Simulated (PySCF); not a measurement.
**C₃H₃F: NMR shifts and electronic excitations**

What NMR shifts and electronic excitations should C₃H₃F (`FC1C=C1`) show?

The runs use PySCF 2.14.0, with density-fitted response routines of our own; the level of theory stands in each step. All values are computed, except where a source is named. Atoms count from 0, in the outputs and in this text.

## Step 1: The starting structure

7 atoms, charge 0, multiplicity 1; geometry from: GFN2-xTB, normal-mode sample at 1000 K. It lies 0.87 eV above the xTB minimum.

Bonds of the start (Å): F0–C1 1.34, C1–C2 1.58, C2–C3 1.37, C3–C1 1.51, C1–H4 1.06, C2–H5 1.16, C3–H6 1.14.

## Step 2: NMR shieldings: PBE0/pcSseg-1

The job: settings as JSON, then the geometry in Å.

```
{"job": {"kind": "nmr", "xc": "PBE0", "basis": "pcSseg-1"}, "charge": 0, "multiplicity": 1}
F      1.515853    -0.196544    -0.870308
C      0.746624    -0.131623     0.221089
C     -0.536635     0.767595    -0.017110
C     -0.648026    -0.591216    -0.120927
H      1.209446     0.046019     1.156473
H     -0.968051     1.724791    -0.516781
H     -1.417228    -1.424863    -0.039510
```

Method: GIAO PBE0/pcSseg-1 NMR shielding, non-relativistic, gas phase.

Log:

```text
coarse grid: 6208 points
cycle   1  E = -215.5080788338  dE =  4.779e-01  |g| = 4.458e-01  |ddm| = 2.286e+00
cycle   2  E = -215.4887200515  dE =  1.936e-02  |g| = 6.032e-01  |ddm| = 6.458e-01
cycle   3  E = -215.5422313622  dE = -5.351e-02  |g| = 4.860e-02  |ddm| = 3.748e-01
cycle   4  E = -215.5426177550  dE = -3.864e-04  |g| = 2.180e-02  |ddm| = 5.537e-02
cycle   5  E = -215.5427189340  dE = -1.012e-04  |g| = 8.616e-03  |ddm| = 2.417e-02
cycle   6  E = -215.5427350290  dE = -1.609e-05  |g| = 3.648e-03  |ddm| = 8.566e-03
cycle   7  E = -215.5427382611  dE = -3.232e-06  |g| = 6.260e-04  |ddm| = 2.807e-03
final grid: 61344 points
cycle   8  E = -215.5741857939  dE = -1.782e-05  |g| = 4.850e-03  |ddm| = 1.815e-02
cycle   9  E = -215.5741829057  dE =  2.888e-06  |g| = 6.480e-03  |ddm| = 8.675e-03
cycle  10  E = -215.5741911668  dE = -8.261e-06  |g| = 7.797e-04  |ddm| = 4.478e-03
cycle  11  E = -215.5741912792  dE = -1.124e-07  |g| = 2.796e-04  |ddm| = 7.138e-04
cycle  12  E = -215.5741912952  dE = -1.596e-08  |g| = 1.348e-04  |ddm| = 2.817e-04
cycle  13  E = -215.5741912992  dE = -4.043e-09  |g| = 1.068e-05  |ddm| = 1.033e-04
cycle  14  E = -215.5741912992  dE = -2.740e-11  |g| = 1.098e-06  |ddm| = 1.160e-05
converged SCF energy = -215.5741912992

GIAO shielding tensors (ppm)
atom      isotropic    diamagn.    paramagn.     s11        s22        s33       span
  0 F      334.344     473.303    -138.959    258.824    321.668    422.540    163.716
  1 C      123.910     242.520    -118.610     59.909     79.601    232.220    172.311
  2 C       18.714     258.502    -239.789   -152.519     23.306    185.354    337.872
  3 C       36.154     256.646    -220.492   -120.311     59.929    168.845    289.156
  4 H       26.411      28.868      -2.457     21.817     24.334     33.080     11.263
  5 H       21.200      27.544      -6.344     16.671     22.401     24.527      7.856
  6 H       22.189      28.215      -6.026     18.654     23.063     24.849      6.194
```

Wall time 4.1 s (1 thread, shared host).

The references, computed at this level on geometries of the same kind, shield at (ppm): 1H TMS 31.72, 13C TMS 186.9, 19F CFCl3 170.9. Their shielding less the atom's gives the shift. The references are single molecules in the gas phase. Each atom is listed at this fixed geometry, with no averaging over motion; a spectrum would average atoms that exchange fast.

| atoms | environment | σ (ppm) | δ (ppm) |
| --- | --- | --- | --- |
| C2 | alkene CH | 18.7 | 168.2 |
| C3 | alkene CH | 36.2 | 150.8 |
| C1 | three-membered-ring carbon | 123.9 | 63.0 |
| H5 | hydrogen on an alkene CH | 21.20 | 10.52 |
| H6 | hydrogen on an alkene CH | 22.19 | 9.53 |
| H4 | hydrogen on a three-membered-ring carbon | 26.41 | 5.31 |
| F0 | fluorine on an sp3 carbon | 334.3 | -163.4 |

The run also stored atomic charges by several schemes (e):

| atoms | Mulliken | IAO | Hirshfeld | ESP fit |
| --- | --- | --- | --- | --- |
| F0 | -0.29 | -0.30 | -0.12 | -0.17 |
| C1 | 0.24 | 0.15 | 0.04 | 0.06 |
| C2 | -0.21 | -0.18 | -0.07 | -0.27 |
| C3 | -0.16 | -0.16 | -0.06 | -0.16 |

Mayer bond orders: F0–C1 0.93, C1–C2 0.93, C2–C3 1.76, C3–C1 0.95.

Ring of atoms C1, C2, C3: NICS(0) -26.5, NICS(1) -9.2, NICS(1)zz -17.6 ppm.

The two faces differ (NICS(1)zz -13.5 and -21.7 ppm).

In rings of three or four atoms NICS is ruled by the nearby σ bonds, so it says little on aromaticity.

## Step 3: TDDFT and polarisability: CAM-B3LYP/def2-SVPD

The job, as its differences from that of step 2:

```diff
@@ -1,2 +1,2 @@
-{"job": {"kind": "nmr", "xc": "PBE0", "basis": "pcSseg-1"}, "charge": 0, "multiplicity": 1}
+{"job": {"kind": "uv", "xc": "CAM-B3LYP", "basis": "def2-SVPD", "nstates": 5, "ntriplets": 2}, "charge": 0, "multiplicity": 1}
 F      1.515853    -0.196544    -0.870308
```

Method: TDDFT CAM-B3LYP/def2-SVPD, vertical, gas phase, core orbitals frozen in the response.

Log:

```text
coarse grid: 6208 points
cycle   1  E = -215.5169478322  dE =  5.024e-01  |g| = 4.446e-01  |ddm| = 3.216e+00
cycle   2  E = -215.5105581302  dE =  6.390e-03  |g| = 5.400e-01  |ddm| = 7.572e-01
cycle   3  E = -215.5555454343  dE = -4.499e-02  |g| = 3.847e-02  |ddm| = 3.673e-01
cycle   4  E = -215.5557962955  dE = -2.509e-04  |g| = 1.681e-02  |ddm| = 5.519e-02
cycle   5  E = -215.5558605022  dE = -6.421e-05  |g| = 5.764e-03  |ddm| = 2.995e-02
cycle   6  E = -215.5558688339  dE = -8.332e-06  |g| = 1.615e-03  |ddm| = 8.977e-03
final grid: 61344 points
cycle   7  E = -215.5930901795  dE = -1.509e-05  |g| = 3.359e-03  |ddm| = 3.596e-02
cycle   8  E = -215.5930881049  dE =  2.075e-06  |g| = 4.633e-03  |ddm| = 7.044e-03
cycle   9  E = -215.5930923806  dE = -4.276e-06  |g| = 3.108e-04  |ddm| = 3.988e-03
cycle  10  E = -215.5930923961  dE = -1.548e-08  |g| = 2.001e-04  |ddm| = 5.275e-04
cycle  11  E = -215.5930924049  dE = -8.767e-09  |g| = 2.254e-05  |ddm| = 2.064e-04
cycle  12  E = -215.5930924050  dE = -1.365e-10  |g| = 7.346e-06  |ddm| = 4.689e-05
converged SCF energy = -215.5930924050

Static polarisability (au): isotropic 36.298, principal 29.426 38.376 41.091

Singlet excitations
state   eV       nm        f      main configurations
  1   5.1072    242.8   0.00016   H->L 0.81, H-1->L 0.17
  2   6.3034    196.7   0.03938   H-2->L 0.44, H-1->L 0.38, H->L 0.11
  3   6.8427    181.2   0.06459   H-2->L 0.49, H-1->L 0.36
  4   7.8916    157.1   0.04525   H->L+1 0.67, H->L+2 0.15
  5   8.0132    154.7   0.02605   H->L+2 0.66, H->L+1 0.22

Triplet excitations (Tamm-Dancoff, eV): 3.6117 4.7436
```

It took 5.2 s on 1 thread, shared host.

Frontier orbitals and where they lie:

| orbital | eV | atoms |
| --- | --- | --- |
| HOMO−3 | -13.40 | F0 53 %, C2 14 %, C3 14 % |
| HOMO−2 | -11.06 | C3 29 %, F0 26 %, C2 20 % |
| HOMO−1 | -9.73 | C2 35 %, C3 26 %, C1 18 % |
| HOMO | -9.27 | C2 29 %, C3 24 %, C1 21 % |
| LUMO | 0.11 | C2 40 %, C3 36 %, H5 8 % |
| LUMO+1 | 1.76 | C3 29 %, C2 26 %, H6 17 % |
| LUMO+2 | 1.94 | H5 25 %, C1 25 %, C2 14 % |

With each of the 5 states as a Gaussian band of 0.4 eV half-width at 1/e, the curve within the window shown has maxima at 183 nm (ε 2,900), 156 nm (ε 2,800) L/(mol cm). Beyond the last state computed it falls off for lack of states. The curve at chosen wavelengths:

(nm, ε (L/mol/cm)): (149, 1204), (154, 2635), (159, 2503), (164, 1290), (169, 907), (174, 1695), (179, 2670), (184, 2929), (189, 2633), (194, 2239), (199, 1778), (204, 1211), (209, 676), (214, 310), (219, 119), (224, 41), (229, 15), (234, 8), (239, 7), (244, 7), (249, 6), (254, 5), (259, 3), (264, 2), (269, 1), (274, 1)

Further results of this job:

| property | computed |
| --- | --- |
| dipole moment (D) | 1.76 |
| polarisability (Å³) | 5.38 |
| HOMO–LUMO gap (eV) | 9.38 |
| −ε(HOMO) (eV) | 9.27 |

## Step 4: Summary of results

| quantity | value |
| --- | --- |
| 13C shifts against TMS (PBE0/pcSseg-1) | 168.2, 150.8, 63.0 ppm |
| 1H shifts against TMS (PBE0/pcSseg-1) | 10.52, 9.53, 5.31 ppm |
| 19F shifts against CFCl3 (PBE0/pcSseg-1) | -163.4 ppm |
| lowest singlet (CAM-B3LYP/def2-SVPD) | 5.11 eV (243 nm), f = 0.000 |
| brightest single state of those computed | state 3, 6.84 eV, f = 0.065 |
| lowest triplet | 3.61 eV |

What this shows: Shifts at one fixed geometry are not the observed spectrum, which averages over the motion. At PBE0/pcSseg-1: Shielding is most anisotropic at C2 (span 338 ppm, paramagnetic term -240 ppm). The lowest singlet, at 5.11 eV, is HOMO→LUMO 0.81, HOMO−1→LUMO 0.17 and is dark; of the 5 states computed, the strongest absorption comes from state 3 at 6.84 eV. The lowest triplet lies 1.50 eV below the lowest singlet (triplets in Tamm-Dancoff, singlets in full TDDFT).
